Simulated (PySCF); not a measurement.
## Substituent chemical shifts

Parent skeleton `[cH:1]1[cH:2][cH:3][n:4][cH:5][cH:6]1`; one hydrogen on atom 3 is replaced by X. Hydrogens on one atom are averaged.

Isolated molecule, equivalent nuclei averaged, one conformer, non-relativistic Hamiltonian. σ from GIAO-PBE0/pcSseg-1; coordinates at the GFN2-xTB level; PySCF 2.14.

References, each an isolated molecule treated in the same way: ¹³C and ¹H against TMS; ¹⁵N against NH3.

Parent (X = H): C1 141.4, C2 128.5, C3 156.1, N4 361.9, C5 156.1, C6 128.5, H(C1) 7.93, H(C2) 7.42, H(C5) 9.00 ppm. Effects are Δδ = δ(X) − δ(H), positive for deshielding.

**Question.** Give Δδ (ppm) for X = Ph, CH2OH, iPr, C2H5, ethynyl, CH2OCH3, cBu, SO2CH3, F.

**Answer.** 
```
      X               SMILES    C1     C2     C3     N4    C5    C6  H(C1)  H(C2)  H(C5)
     Ph  c1ccc(-c2ccccn2)cc1  +1.4   -6.4   +3.7  -17.2  -0.7  -1.6  +0.09  +0.75  +0.03
  CH2OH           OCc1ccccn1  +1.1   -2.9  +10.3  -35.3  -2.1  -2.0  +0.04  -0.08  -0.13
    iPr        CC(C)c1ccccn1  +1.1   -1.3  +18.3  -12.3  -0.4  -2.7  -0.08  -0.11  -0.07
   C2H5           CCc1ccccn1  +0.8   -1.8  +15.0   -7.3  -0.6  -3.1  -0.04  -0.05  -0.13
ethynyl          C#Cc1ccccn1  +0.1   +6.4   -8.5   +4.1  -0.6  -0.9  -0.02  +0.31  -0.03
CH2OCH3          COCc1ccccn1  +0.9   -1.6  +10.7   -5.8  -1.1  -1.4  +0.07  +0.40  -0.13
    cBu     c1ccc(C2CCC2)nc1  +0.5   -1.3  +16.1  -11.8  +0.1  -2.8  -0.15  -0.19  +0.04
 SO2CH3   CS(=O)(=O)c1ccccn1  +3.3   -3.9  +16.2  -27.7  -2.8  +2.9  +0.33  +0.70  -0.23
      F            Fc1ccccn1  +4.9  -14.0  +18.1  -43.0  -1.0  -3.2  +0.10  -0.38  -0.35
```

**Question.** Which position responds most, and to which substituents?

**Answer.** N4: from -43.0 ppm with F to +4.1 ppm with ethynyl.

Experimental scales use liquid or dissolved standards, which lie at an offset from isolated NH3 (liquid NH3: subtract about 20 ppm). Unscaled 15N shifts of sp2 nitrogen come out 20 to 40 ppm too high even then.

Cost: 10 timed runs behind this (PBE0/pcSseg-1 NMR shielding; inputs of 11 to 21 atoms) took 8 to 51 s of wall time each (median 34 s), on one thread (processor not recorded).
